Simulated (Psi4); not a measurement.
**HNCO (isocyanic acid): CCSD(T)/def2-TZVPP**

What is the energy change on altering one bond length of HNCO (isocyanic acid) at CCSD(T)/def2-TZVPP? 

The results are computed with Psi4 1.11.

**1. The system as given**

HNCO has 4 atoms, charge 0, and is taken as a singlet. As SMILES, `N=C=O`. The shape is that of a PBE0-D4/def2-TZVP optimisation.

Bond lengths: N1–C2 1.208 Å, C2–O3 1.161 Å, N1–H4 1.004 Å. Angles: N1–C2–O3 173.0°, C2–N1–H4 125.4°.

**2. The energy at CCSD(T)/def2-TZVPP**

Contents of calc.dat:

```
memory 1600 MB

molecule {
  0 1
  N      0.505000    -0.390800    -0.422600
  C     -0.462300     0.160800     0.046400
  O     -1.461800     0.645200     0.383400
  H      1.419000    -0.415200    -0.007200
  symmetry c1
  no_reorient
  no_com
}

set {
  puream          true
  e_convergence   1e-09
  d_convergence   1e-08
  scf_type        pk
  num_frozen_docc 3
}

energy('ccsd(t)/def2-TZVPP')
print_variables()
```

Started as:

```bash
$ psi4 calc.dat calc.out -n 1
```

calc.out:

```text
[...]
  Running in c1 symmetry.
[...]
  Nuclear repulsion =   59.480594069378874
[...]
  Multiplicity = 1
[...]
  Nalpha       = 11
  Nbeta        = 11
[...]
    Number of basis functions: 107
[...]
   @RHF iter   1:  -167.75479735400276   -7.59827e-01   4.45096e-03 DIIS/ADIIS
[...]
   @RHF iter  12:  -167.83771493326594   -1.40403e-11   6.62350e-09 DIIS
[...]
    Orbital Energies [Eh]
    ---------------------
    Doubly Occupied:
       1A    -20.620865     2A    -15.590694     3A    -11.410816
       4A     -1.479048     5A     -1.265179     6A     -0.815399
       7A     -0.733103     8A     -0.660121     9A     -0.649181
      10A     -0.486048    11A     -0.453971
[...]
  @RHF Final Energy:  -167.83771493326594
   => Energetics <=
    Nuclear Repulsion Energy =             59.4805940693788742
    One-Electron Energy =                -346.3077668710428725
    Two-Electron Energy =                 118.9894578683980626
    Total Energy =                       -167.8377149332659428
[...]
 Multipole Moments:
 ------------------------------------------------------------------------------------
     Multipole            Electronic (a.u.)      Nuclear  (a.u.)        Total (a.u.)
 ------------------------------------------------------------------------------------
 L = 1.  Multiply by 2.5417464519 to convert [e a0] to [Debye]
 Dipole X            :         18.8393122          -17.9792323            0.8600799
 Dipole Y            :         -5.7039983            5.6230691           -0.0809292
 Dipole Z            :         -0.4279177            0.7184739            0.2905561
 Magnitude           :                                                    0.9114328
[...]
      * MP2 total energy                      = -168.412314955879083
[...]
      * CCSD total energy                     = -168.410161838131785
[...]
      * CCSD(T) total energy                  = -168.438396735454972
[...]
```

Run time: 38 s. Hardware: 1 thread of Intel Xeon 6975P-C (Granite Rapids), shared host; peak memory 1.5 GiB.

**3. The distorted shape**

Contents of chno.xyz:

```xyz
4
CHNO
N     -0.591815    -0.361520    -0.921087
C     -1.559115     0.190080    -0.452087
O     -2.558615     0.674480    -0.115087
H      1.419000    -0.415200    -0.007200
```

Contents of chno_ase.py:

```python
import numpy as np
from ase.calculators.psi4 import Psi4
from ase.io import read

mol = read('chno.xyz')
calc = Psi4(atoms=mol, method='ccsd(t)', basis='def2-TZVPP', memory='1600MB', num_threads=1, charge=0, multiplicity=1, label='calc')
calc.psi4.set_options({'puream': True, 'e_convergence': 1e-09, 'd_convergence': 1e-08, 'scf_type': 'pk', 'num_frozen_docc': 3})
mol.calc = calc

print(f'energy: {mol.get_potential_energy():.6f} eV')
```

Started as:

```bash
$ python chno_ase.py
```

calc.dat:

```text
[...]
  Running in c1 symmetry.
[...]
  Nuclear repulsion =   56.547364732361487
[...]
  Multiplicity = 1
[...]
  Nalpha       = 11
  Nbeta        = 11
[...]
    Number of basis functions: 107
[...]
   @RHF iter   1:  -167.42560488713167   -8.33259e-01   5.00247e-03 ADIIS/DIIS
[...]
   @RHF iter  14:  -167.60180406625210   -3.63798e-12   4.53575e-09 DIIS
[...]
    Orbital Energies [Eh]
    ---------------------
    Doubly Occupied:
       1A    -20.621183     2A    -15.616867     3A    -11.388169
       4A     -1.473682     5A     -1.228885     6A     -0.744717
       7A     -0.654864     8A     -0.632602     9A     -0.603950
      10A     -0.441979    11A     -0.402419
[...]
  @RHF Final Energy:  -167.60180406625210
   => Energetics <=
    Nuclear Repulsion Energy =             56.5473647323614870
    One-Electron Energy =                -340.6797033621153332
    Two-Electron Energy =                 116.5305345635017602
    Total Energy =                       -167.6018040662521003
[...]
 Multipole Moments:
 ------------------------------------------------------------------------------------
     Multipole            Electronic (a.u.)      Nuclear  (a.u.)        Total (a.u.)
 ------------------------------------------------------------------------------------
 L = 1.  Multiply by 2.5417464519 to convert [e a0] to [Debye]
 Dipole X            :         -1.5047003            2.7720549            1.2673545
 Dipole Y            :          0.4620151           -0.5506981           -0.0886830
 Dipole Z            :          0.0450974            0.4359683            0.4810657
 Magnitude           :                                                    1.3584831
[...]
      * MP2 total energy                      = -168.212800199307964
[...]
      * CCSD total energy                     = -168.218655221488973
[...]
      * CCSD(T) total energy                  = -168.264762255357283
```

The script printed:

```text
energy: -4578.717400 eV
```

Wall time 46 s (1 thread of Intel Xeon 6975P-C (Granite Rapids), shared host); peak memory 1.5 GiB.

**4. Outcome**

Level: CCSD(T)/def2-TZVPP, 3 core orbitals frozen.

| quantity | value |
| --- | --- |
| first shape: total energy | -168.43840 Eh |
| first shape: HOMO energy (Hartree–Fock orbitals) | -12.35 eV |
| first shape: LUMO energy (Hartree–Fock orbitals) | 3.32 eV |
| first shape: HOMO–LUMO gap (Hartree–Fock orbitals) | 15.67 eV |
| first shape: correlation energy (3 core orbitals frozen) | -600.7 mEh |
| first shape: (T) correction | -28.23 mEh |
| first shape: T1 diagnostic | 0.018 |
| distorted shape: total energy | -168.26476 Eh |
| distorted shape: HOMO energy (Hartree–Fock orbitals) | -10.95 eV |
| distorted shape: LUMO energy (Hartree–Fock orbitals) | -2.91 eV |
| distorted shape: HOMO–LUMO gap (Hartree–Fock orbitals) | 8.04 eV |
| distorted shape: correlation energy (3 core orbitals frozen) | -663.0 mEh |
| distorted shape: (T) correction | -46.11 mEh |
| distorted shape: T1 diagnostic | 0.033 |
| energy change with the N1–H4 bond stretched from 1.004 to 2.209 Å | 4.725 eV |

One bond (distorted shape) is far stretched, which a spin-restricted single reference describes badly; perturbation theory on it can break down and give far too much correlation. With the N1–H4 bond stretched from 1.004 to 2.209 Å the energy rises by 4.72 eV (109 kcal/mol). The first shape isn't relaxed at this level, so the change isn't measured from a minimum. A restricted reference can't describe the breaking bond well at this length. The triples (first shape) make up 4.7 % of the correlation energy. The T1 diagnostic (distorted shape) of 0.033 is above the customary mark for such species, so a single reference may not serve. The triples (distorted shape) make up 7.0 % of the correlation energy.
